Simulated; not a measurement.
# C3H5FO2: molecular dynamics

Purpose: to follow the molecule's vibrations and see whether its bonds hold. The start is relaxed first. Runs: 192 steps of 0.5 fs at constant energy, with velocities drawn for 3000 K; 292 steps of 1 fs under a Langevin thermostat, set from 700 K to 1400 K by a schedule. SMILES of the start: O=CCOCF.

Method: UKS B3LYP/STO-3G.

## (1) The starting structure

Bond lengths: O1–C2 1.239 Å, C2–C3 1.545 Å, C3–O4 1.326 Å, O4–C5 1.410 Å, C5–F6 1.384 Å, C2–H7 1.129 Å, C3–H8 1.074 Å, C3–H9 1.138 Å, C5–H10 1.065 Å, C5–H11 1.084 Å. Angles (14 of 16 angles, heavy atoms first): O1–C2–C3 127.0°, C2–C3–O4 116.0°, C3–O4–C5 118.0°, O4–C5–F6 106.2°, O1–C2–H7 116.9°, C3–C2–H7 116.1°, C2–C3–H8 103.3°, C2–C3–H9 106.8°, O4–C3–H8 113.1°, O4–C3–H9 113.1°, O4–C5–H10 110.0°, O4–C5–H11 110.7°, F6–C5–H10 109.1°, F6–C5–H11 107.4°.

Coordinates:

```xyz
11

O     1.4416   -1.4002   -0.7090
C     1.2326   -0.9175    0.4131
C    -0.0694   -0.2525    0.9112
O    -1.0609   -0.1850    0.0326
C    -0.9099    0.6808   -1.0695
F    -0.5918    1.9210   -0.5445
H     2.0777   -0.9755    1.1597
H    -0.3196   -0.8247    1.7849
H     0.2209    0.7632    1.3353
H    -0.1091    0.3478   -1.6884
H    -1.8468    0.7856   -1.6049
```

## (2) Preparing the start

Contents of input.yaml:

```yaml
crystal:
  periodic: [false, false, false]
  atoms:
    - { symbol: O, position_ang: [1.4416, -1.4002, -0.709] }
    - { symbol: C, position_ang: [1.2326, -0.9175, 0.4131] }
    - { symbol: C, position_ang: [-0.0694, -0.2525, 0.9112] }
    - { symbol: O, position_ang: [-1.0609, -0.185, 0.0326] }
    - { symbol: C, position_ang: [-0.9099, 0.6808, -1.0695] }
    - { symbol: F, position_ang: [-0.5918, 1.921, -0.5445] }
    - { symbol: H, position_ang: [2.0777, -0.9755, 1.1597] }
    - { symbol: H, position_ang: [-0.3196, -0.8247, 1.7849] }
    - { symbol: H, position_ang: [0.2209, 0.7632, 1.3353] }
    - { symbol: H, position_ang: [-0.1091, 0.3478, -1.6884] }
    - { symbol: H, position_ang: [-1.8468, 0.7856, -1.6049] }
magnetization:
  spin_polarized: true
basis:
  gaussian: { orbitals: STO-3G }
hamiltonian:
  xc: b3lyp
relax:
  f_tol: 0.02
  max_steps: 40
```

On the command line:

```sh
$ dft run input.yaml --threads 1 --pin off --max-ram 2048MiB --backend cpu --events-out ev --progress --plain --runs-dir out
```

Standard output, shortened:

```text
Warning: RAYON_NUM_THREADS=1 ignored (pool sized by the plan → 1); use --threads N
[...]
Functional definition: B3LYP
[...]
549 factors; integrals over basis functions are off by at most 1.0e-5 eV
[...]
mean field -9865.79376467 eV, -362.5612335765 hartree, gradient 3.3e-5 eV, S^2 0.000000; 0 other end points of the search recorded, 0 dependent functions left out
[...]
reference -9865.79393913 eV, -362.5612399876 hartree; 24, 24 occupied and 11, 11 virtual orbitals, 549 factors
relax step   1: F+E_penalty+E_count = -9865.79376467 eV  Δ(F+E_penalty+E_count) = +0.000e0 eV  max|allowed force component| = 6.592e0 eV/Å  Δτ_max = 0.0000 Å  (27 SCF iters, accepted)
[...]
relax step   3: F+E_penalty+E_count = -9866.73021521 eV  Δ(F+E_penalty+E_count) = -1.241e-1 eV  max|allowed force component| = 4.265e-1 eV/Å  Δτ_max = 0.1048 Å  (30 SCF iters, accepted)
[...]
relax step   5: F+E_penalty+E_count = -9866.74171505 eV  Δ(F+E_penalty+E_count) = -1.150e-2 eV  max|allowed force component| = 9.636e-2 eV/Å  Δτ_max = 0.0466 Å  (31 SCF iters, accepted)
[...]
relax step   7: F+E_penalty+E_count = -9866.74340348 eV  Δ(F+E_penalty+E_count) = -5.806e-4 eV  max|allowed force component| = 3.030e-2 eV/Å  Δτ_max = 0.0103 Å  (31 SCF iters, accepted)
[...]
relax step   9: F+E_penalty+E_count = -9866.74451154 eV  Δ(F+E_penalty+E_count) = -2.468e-4 eV  max|allowed force component| = 3.912e-2 eV/Å  Δτ_max = 0.0105 Å  (27 SCF iters, accepted)
[...]
relax step  10: F+E_penalty+E_count = -9866.74457392 eV  Δ(F+E_penalty+E_count) = -6.238e-5 eV  max|allowed force component| = 1.014e-2 eV/Å  Δτ_max = 0.0124 Å  (32 SCF iters, accepted)
549 factors; integrals over basis functions are off by at most 1.4e-5 eV
mean field -9866.74457392 eV, -362.5961751719 hartree, gradient 1.9e-5 eV, S^2 0.000000; 1 other end points of the search recorded, 0 dependent functions left out
[...]
reference -9866.74474641 eV, -362.5961815107 hartree; 24, 24 occupied and 11, 11 virtual orbitals, 549 factors
Total energy: -9866.74474641 eV, -362.5961815107 hartree
Atom 0 at     1.402771    -1.321459    -0.810625 Å, force     0.001310     0.001083     0.005736 eV/Å
Atom 1 at     1.259422    -0.968537     0.380322 Å, force     0.010137    -0.001423    -0.001501 eV/Å
Atom 2 at    -0.011875    -0.230701     0.967648 Å, force    -0.000529     0.004207     0.000140 eV/Å
Atom 3 at    -1.182990    -0.206684     0.076986 Å, force    -0.003170    -0.001466     0.002100 eV/Å
Atom 4 at    -0.900533     0.721021    -1.037146 Å, force     0.003883    -0.002265     0.004468 eV/Å
Atom 5 at    -0.760075     2.042125    -0.577429 Å, force     0.001760     0.001100     0.000168 eV/Å
Atom 6 at     2.051452    -1.143777     1.166523 Å, force    -0.007849    -0.000039    -0.006457 eV/Å
Atom 7 at    -0.328557    -0.776067     1.882095 Å, force    -0.002508    -0.000661    -0.000475 eV/Å
Atom 8 at     0.300039     0.794853     1.279806 Å, force    -0.000645    -0.000605    -0.001920 eV/Å
Atom 9 at     0.026085     0.406620    -1.593899 Å, force    -0.000203     0.001168    -0.001943 eV/Å
Atom 10 at    -1.790439     0.625606    -1.713780 Å, force    -0.002187    -0.001100    -0.000316 eV/Å
Dipole moment:     0.130752     0.064574     0.206900 e Å
```

Wall time 36 s (1 thread of an Arm CPU, shared host); peak memory 0.14 GiB.

Relaxation path:

```
step  energy from step 1 (eV)  largest force component (eV/Å)
   1                   0.0000                          6.5925
   2                  -0.8123                          2.4681
   3                  -0.9364                          0.4265
  4x                  -0.9064                          1.0345
   5                  -0.9479                          0.0964
   6                  -0.9491                          0.0620
   7                  -0.9496                          0.0303
   8                  -0.9505                          0.0751
   9                  -0.9507                          0.0391
  10                  -0.9508                          0.0101
```

Step 1 is the start. 1 step was tried and not accepted (marked x).

After: Bond lengths: O1–C2 1.250 Å, C2–C3 1.583 Å, C3–O4 1.472 Å, O4–C5 1.477 Å, C5–F6 1.406 Å, C2–H7 1.130 Å, C3–H8 1.111 Å, C3–H9 1.116 Å, C5–H10 1.126 Å, C5–H11 1.122 Å. Angles (14 of 16 angles, heavy atoms first): O1–C2–C3 125.2°, C2–C3–O4 115.0°, C3–O4–C5 108.3°, O4–C5–F6 111.3°, O1–C2–H7 122.6°, C3–C2–H7 112.2°, C2–C3–H8 107.8°, C2–C3–H9 107.9°, O4–C3–H8 106.2°, O4–C3–H9 112.1°, O4–C5–H10 110.8°, O4–C5–H11 104.5°, F6–C5–H10 110.0°, F6–C5–H11 110.9°.

## (3) Run 1

192 steps of 0.5 fs at constant energy, with velocities drawn for 3000 K, from the relaxed start.

Contents of input.yaml:

```yaml
crystal:
  periodic: [false, false, false]
  atoms:
    - { symbol: O, position_ang: [1.402771, -1.321459, -0.810625] }
    - { symbol: C, position_ang: [1.259422, -0.968537, 0.380322] }
    - { symbol: C, position_ang: [-0.011875, -0.230701, 0.967648] }
    - { symbol: O, position_ang: [-1.18299, -0.206684, 0.076986] }
    - { symbol: C, position_ang: [-0.900533, 0.721021, -1.037146] }
    - { symbol: F, position_ang: [-0.760075, 2.042125, -0.577429] }
    - { symbol: H, position_ang: [2.051452, -1.143777, 1.166523] }
    - { symbol: H, position_ang: [-0.328557, -0.776067, 1.882095] }
    - { symbol: H, position_ang: [0.300039, 0.794853, 1.279806] }
    - { symbol: H, position_ang: [0.026085, 0.40662, -1.593899] }
    - { symbol: H, position_ang: [-1.790439, 0.625606, -1.71378] }
magnetization:
  spin_polarized: true
basis:
  gaussian: { orbitals: STO-3G }
hamiltonian:
  xc: b3lyp
md:
  timestep: 0.5
  n_steps: 192
  ensemble: nve
  temperature: 3000.0
  initial_velocities: maxwell_boltzmann
  seed: 672827
```

On the command line:

```sh
$ dft run input.yaml --threads 1 --pin off --max-ram 2048MiB --backend cpu --events-out ev --progress --plain --runs-dir out
```

Standard output, shortened:

```text
Warning: RAYON_NUM_THREADS=1 ignored (pool sized by the plan → 1); use --threads N
[...]
Functional definition: B3LYP
[...]
550 factors; integrals over basis functions are off by at most 1.5e-5 eV
[...]
mean field -9866.74453785 eV, -362.5961738462 hartree, gradient 2.2e-5 eV, S^2 0.000000; 0 other end points of the search recorded, 0 dependent functions left out
[...]
reference -9866.74470982 eV, -362.5961801660 hartree; 24, 24 occupied and 11, 11 virtual orbitals, 550 factors
md step     0: t =     0.00 fs  T =  3000.0 K  F+E_penalty+E_count = -9866.74453785 eV  E_kin = 3.490020 eV  conserved = -9863.25451787 eV  (29 SCF iters)
[...]
md step    23: t =    11.50 fs  T =  2114.2 K  F+E_penalty+E_count = -9865.71128959 eV  E_kin = 2.459524 eV  conserved = -9863.25176521 eV  (32 SCF iters)
[...]
md step    46: t =    23.00 fs  T =  1674.8 K  F+E_penalty+E_count = -9865.19524124 eV  E_kin = 1.948313 eV  conserved = -9863.24692834 eV  (32 SCF iters)
[...]
md step    69: t =    34.50 fs  T =  1417.1 K  F+E_penalty+E_count = -9864.89625117 eV  E_kin = 1.648605 eV  conserved = -9863.24764589 eV  (32 SCF iters)
[...]
md step    92: t =    46.00 fs  T =  1339.8 K  F+E_penalty+E_count = -9864.80469219 eV  E_kin = 1.558621 eV  conserved = -9863.24607168 eV  (33 SCF iters)
md step    93: t =    46.50 fs  T =  1155.1 K  F+E_penalty+E_count = -9864.58721045 eV  E_kin = 1.343806 eV  conserved = -9863.24340426 eV  (33 SCF iters)
md step    94: t =    47.00 fs  T =   983.1 K  F+E_penalty+E_count = -9864.38497420 eV  E_kin = 1.143734 eV  conserved = -9863.24123994 eV  (30 SCF iters)
```

## (4) The log goes on: dynamics from the start

Output, continued, shortened:

```text
md step    95: t =    47.50 fs  T =   852.5 K  F+E_penalty+E_count = -9864.23150381 eV  E_kin = 0.991710 eV  conserved = -9863.23979429 eV  (33 SCF iters)
[...]
md step   119: t =    59.50 fs  T =   989.4 K  F+E_penalty+E_count = -9864.39211607 eV  E_kin = 1.150999 eV  conserved = -9863.24111685 eV  (32 SCF iters)
[...]
md step   143: t =    71.50 fs  T =  1507.4 K  F+E_penalty+E_count = -9864.99801208 eV  E_kin = 1.753599 eV  conserved = -9863.24441268 eV  (32 SCF iters)
[...]
md step   167: t =    83.50 fs  T =  1459.1 K  F+E_penalty+E_count = -9864.94178394 eV  E_kin = 1.697484 eV  conserved = -9863.24429983 eV  (34 SCF iters)
[...]
md step   191: t =    95.50 fs  T =  1658.4 K  F+E_penalty+E_count = -9865.16887095 eV  E_kin = 1.929294 eV  conserved = -9863.23957671 eV  (31 SCF iters)
[...]
Atom 1 at     1.202630    -1.276446     0.498987 Å, force    -0.941576     0.399936     6.821970 eV/Å
Atom 2 at     0.307669     0.006896     0.627361 Å, force    -0.263692    -1.849549     2.729251 eV/Å
Atom 3 at    -0.943177    -0.186552    -0.100318 Å, force    -0.060040     1.071933    -1.252326 eV/Å
Atom 4 at    -0.934368     0.934203    -1.100255 Å, force    -2.348442     0.636721     2.055453 eV/Å
Atom 5 at    -1.225322     2.152752    -0.384357 Å, force     1.945437    -0.162206    -0.215964 eV/Å
Atom 6 at     1.514776    -1.837840     1.568070 Å, force    -0.684182     1.287084    -2.475963 eV/Å
Atom 7 at     0.192586     0.254185     1.700521 Å, force    -0.861418    -0.405945     0.300721 eV/Å
Atom 8 at     0.921443     0.793119     0.326613 Å, force     1.512649     2.445654    -1.720906 eV/Å
Atom 9 at    -0.159414     0.838455    -1.864693 Å, force     1.863661     0.666714     0.139155 eV/Å
Atom 10 at    -1.825751     0.948053    -1.687173 Å, force    -2.110935    -1.639178    -1.354801 eV/Å
Dipole moment:     0.124791     0.181105     0.058010 e Å
```

Wall time 9.9 min (1 thread of an Arm CPU, shared host); peak memory 0.13 GiB.

## (5) What the atoms did

One step in 8; energies are changes from step 0:

```
time (fs)  T (K)  potential energy change (meV/atom)  total energy change (meV/atom)
      0.0   3000                                 0.0                            0.00
      4.0   1676                               141.0                            1.01
      8.0   1353                               175.2                            0.96
     12.0   2020                               104.3                            0.69
     16.0   1679                               140.7                            1.02
     20.0   1279                               183.5                            1.59
     24.0   1528                               156.7                            0.96
     28.0   1468                               163.0                            0.97
     32.0   1295                               181.5                            1.16
     36.0   1017                               210.7                            1.03
     40.0   1337                               176.4                            0.47
     44.0   1566                               152.0                            0.31
     48.0    783                               235.9                            1.40
     52.0   1518                               156.9                            0.15
     56.0   1172                               193.6                            0.29
     60.0   1094                               202.7                            1.12
     64.0   1547                               154.3                            0.63
     68.0   1447                               164.9                            0.69
     72.0   1594                               149.5                            0.80
     76.0   1614                               147.3                            0.71
     80.0   1632                               145.5                            0.87
     84.0   1468                               163.0                            1.03
     88.0   1567                               152.9                            1.33
     92.0   1966                               110.1                            0.78
     96.0   1787                               129.4                            1.08
```

time (fs), T (K) and a bar:
```
      0.0       3000 ##############################
      4.0       1676 ############
      8.5       1329 ########
     12.5       1903 ###############
     16.5       1700 #############
     21.0       1444 #########
     25.0       1415 #########
     29.0       1614 ###########
     33.5       1515 ##########
     37.5        763 
     41.5       1336 ########
     46.0       1340 ########
     50.0       1132 #####
     54.5        886 ##
     58.5        917 ##
     62.5       1686 ############
     67.0       1451 #########
     71.0       1418 #########
     75.0       1702 #############
     79.5       1694 ############
     83.5       1459 #########
     87.5       1684 ############
     92.0       1966 ################
     96.0       1787 ##############
```

## (6) Frames from the trajectory

Positions (Å) and forces (eV/Å):

```xyz
11
time_fs=12.0 T=2020 dE=1.1474
O     1.609   -1.471   -0.770   -1.845    1.352    3.088
C     1.222   -1.049    0.396    5.345   -1.431   -1.821
C     0.027   -0.290    0.925   -1.772   -3.386   -1.983
O    -1.129   -0.087    0.112   -1.161    0.278   -1.366
C    -1.042    0.811   -1.058    0.730    0.040    0.509
F    -0.850    2.130   -0.619    0.152    0.071   -0.285
H     1.956   -1.215    1.337   -1.263    0.079   -1.633
H    -0.362   -1.097    1.548   -0.514   -0.716    1.110
H     0.267    0.418    1.630    1.369    3.487    2.087
H    -0.318    0.557   -1.919   -0.147   -0.082    1.092
H    -2.064    0.638   -1.422   -0.894    0.307   -0.798
11
time_fs=24.0 T=1528 dE=1.7234
O     1.747   -1.588   -0.707    0.653   -0.084   -2.028
C     1.433   -1.139    0.381   -1.514   -1.671    5.142
C    -0.007   -0.447    0.948    0.010   -0.371   -4.614
O    -1.177    0.019    0.095   -1.662   -2.253    1.840
C    -1.209    0.915   -1.046    4.327   -0.562   -0.685
F    -0.929    2.234   -0.670    0.343    0.433    0.010
H     2.029   -1.478    1.455   -1.051    1.256   -2.761
H    -0.464   -1.120    1.704    0.217    0.141   -0.063
H     0.477    0.389    1.332    0.792    2.877    2.293
H    -0.397    0.511   -1.826   -1.431    1.046    0.817
H    -2.218    0.925   -1.503   -0.685   -0.812    0.049
11
time_fs=36.0 T=1017 dE=2.3178
O     1.878   -1.670   -0.677    0.278   -1.137   -1.035
C     1.469   -1.337    0.427    0.333    4.407    3.005
C     0.045   -0.405    0.784   -1.569   -1.312    3.416
O    -1.306   -0.021    0.177    3.137    0.724   -2.055
C    -1.202    0.990   -1.012   -0.226   -1.362   -0.852
F    -0.991    2.362   -0.716   -0.197   -1.365    0.412
H     2.263   -1.150    1.448   -2.499   -1.099   -2.659
H    -0.378   -1.063    1.628    0.421    0.085   -0.990
H     0.296    0.463    1.459    1.179    0.035   -0.997
H    -0.495    0.738   -1.964   -1.156   -0.101    2.431
H    -2.272    0.739   -1.299    0.297    1.125   -0.676
11
time_fs=48.0 T=783 dE=2.5950
O     1.998   -1.788   -0.636   -2.921    2.336    2.864
C     1.358   -1.249    0.361    4.254   -3.614    0.093
C     0.055   -0.407    0.766    1.013    1.487    0.915
O    -1.257   -0.028    0.145   -0.572   -0.003    1.132
C    -1.259    1.006   -0.919    2.018   -0.271   -3.173
F    -1.050    2.410   -0.726    0.541   -1.244    1.166
H     1.911   -1.443    1.584   -1.750    0.803   -3.757
H    -0.276   -1.096    1.637    0.247    1.726   -0.695
H     0.747    0.527    1.088   -2.419   -1.455    0.175
H    -0.384    0.528   -1.563   -1.386    1.714   -0.007
H    -2.248    1.063   -1.543    0.976   -1.479    1.287
11
time_fs=60.0 T=1094 dE=2.2294
O     2.001   -1.830   -0.581   -0.312    0.469   -2.447
C     1.326   -1.272    0.279    0.202   -1.520    6.950
C     0.053   -0.325    0.725    1.935    3.697    2.183
O    -1.204   -0.014    0.133   -0.200    0.136   -1.191
C    -1.186    1.002   -0.964   -1.383   -1.044   -1.031
F    -1.098    2.384   -0.657   -0.536   -1.075    0.737
H     1.665   -1.637    1.509   -0.730    1.332   -3.267
H    -0.232   -0.698    1.752    0.278   -0.655   -0.803
H     0.510    0.749    1.054   -0.020   -2.473   -1.000
H    -0.413    0.888   -1.791   -0.182   -0.870    0.521
H    -2.220    0.579   -1.307    0.947    2.003   -0.652
11
time_fs=72.0 T=1594 dE=1.6445
O     1.907   -1.797   -0.615   -0.719   -0.260   -0.122
C     1.315   -1.399    0.398    1.218    2.628    3.626
C     0.150   -0.140    0.732    0.281   -1.623   -0.885
O    -1.180    0.014    0.049    0.455   -0.365    0.302
C    -1.154    0.963   -1.081   -0.908    1.447    0.792
F    -1.152    2.293   -0.539    1.331   -0.535   -0.373
H     1.843   -1.495    1.593   -1.482   -0.363   -3.386
H    -0.159   -0.568    1.696   -0.195    0.452    0.653
H     0.805    0.779    0.912   -0.890   -0.617   -0.451
H    -0.357    0.621   -1.763    1.018    0.810   -0.503
H    -2.107    1.038   -1.682   -0.108   -1.574    0.347
11
time_fs=84.0 T=1468 dE=1.7934
O     1.720   -1.744   -0.644   -1.124    1.633    3.892
C     1.327   -1.311    0.527    0.809   -3.690   -1.365
C     0.239   -0.128    0.717   -1.334   -0.135   -1.363
O    -1.110   -0.005   -0.035    1.369   -2.480    0.419
C    -1.113    0.989   -1.157    2.280   -0.662    3.615
F    -1.161    2.180   -0.447   -1.624    1.919   -0.059
H     1.716   -1.956    1.594   -1.255    2.360   -3.037
H    -0.041   -0.017    1.760   -0.007   -0.250    1.031
H     0.758    0.750    0.417    1.322    1.824   -0.147
H    -0.174    1.132   -1.677    1.270   -1.067   -1.658
H    -1.911    0.551   -1.732   -1.707    0.547   -1.329
11
time_fs=96.0 T=1787 dE=1.4231
O     1.519   -1.649   -0.587    1.948   -2.451   -5.027
C     1.203   -1.276    0.499   -0.942    0.400    6.822
C     0.308    0.007    0.627   -0.264   -1.849    2.729
O    -0.943   -0.187   -0.100   -0.060    1.072   -1.252
C    -0.934    0.934   -1.100   -2.348    0.637    2.055
F    -1.225    2.153   -0.384    1.945   -0.162   -0.216
H     1.515   -1.838    1.568   -0.684    1.287   -2.476
H     0.193    0.254    1.700   -0.861   -0.406    0.301
H     0.921    0.793    0.327    1.513    2.446   -1.721
H    -0.159    0.839   -1.865    1.864    0.667    0.139
H    -1.826    0.948   -1.687   -2.111   -1.639   -1.355
```

Reading of run 1. The temperature starts at 3000 K and averages 1466 K in the second half, where it ranges from 782 to 1997 K. About half is expected from a start at a minimum: kinetic energy passes into potential energy until both shares match. The total energy strays from its start by at most 1.64 meV/atom, 1.0 % of the mean kinetic energy, which is good for a step of 0.5 fs. No bond forms or breaks.

## (7) Run 2

292 steps of 1 fs under a Langevin thermostat, set from 700 K to 1400 K by a schedule, from the relaxed start.

Edit input.yaml of step 3 so:

```diff
@@ -21,7 +21,11 @@
 md:
-  timestep: 0.5
-  n_steps: 192
-  ensemble: nve
-  temperature: 3000.0
+  timestep: 1.0
+  n_steps: 292
+  ensemble: nvt_langevin
+  temperature: 700.0
   initial_velocities: maxwell_boltzmann
-  seed: 672827
+  seed: 764737
+  friction: 0.005
+  temperature_schedule:
+    - { n_steps: 73, end_temperature: 700.0 }
+    - { n_steps: 219, end_temperature: 1400.0 }
```

On the command line:

```sh
$ dft run input.yaml --threads 1 --pin off --max-ram 2048MiB --backend cpu --events-out ev --progress --plain --runs-dir out
```

Standard output, shortened:

```text
Warning: RAYON_NUM_THREADS=1 ignored (pool sized by the plan → 1); use --threads N
[...]
Functional definition: B3LYP
[...]
550 factors; integrals over basis functions are off by at most 1.5e-5 eV
[...]
mean field -9866.74453785 eV, -362.5961738462 hartree, gradient 2.2e-5 eV, S^2 0.000000; 0 other end points of the search recorded, 0 dependent functions left out
[...]
reference -9866.74470982 eV, -362.5961801660 hartree; 24, 24 occupied and 11, 11 virtual orbitals, 550 factors
md step     0: t =     0.00 fs  T =   636.4 K (target 700.0 K)  F+E_penalty+E_count = -9866.74453785 eV  E_kin = 0.904820 eV  (29 SCF iters)
[...]
md step    22: t =    22.00 fs  T =   462.3 K (target 700.0 K)  F+E_penalty+E_count = -9866.41435948 eV  E_kin = 0.657376 eV  (32 SCF iters)
[...]
md step    44: t =    44.00 fs  T =   382.0 K (target 700.0 K)  F+E_penalty+E_count = -9866.37070636 eV  E_kin = 0.543186 eV  (31 SCF iters)
[...]
md step    66: t =    66.00 fs  T =   391.7 K (target 700.0 K)  F+E_penalty+E_count = -9866.31788532 eV  E_kin = 0.556965 eV  (33 SCF iters)
[...]
md step    86: t =    86.00 fs  T =   362.4 K (target 740.0 K)  F+E_penalty+E_count = -9866.22366889 eV  E_kin = 0.515217 eV  (33 SCF iters)
md step    87: t =    87.00 fs  T =   383.7 K (target 743.2 K)  F+E_penalty+E_count = -9866.25739082 eV  E_kin = 0.545603 eV  (33 SCF iters)
```

(Continued in part 2 of 2.)
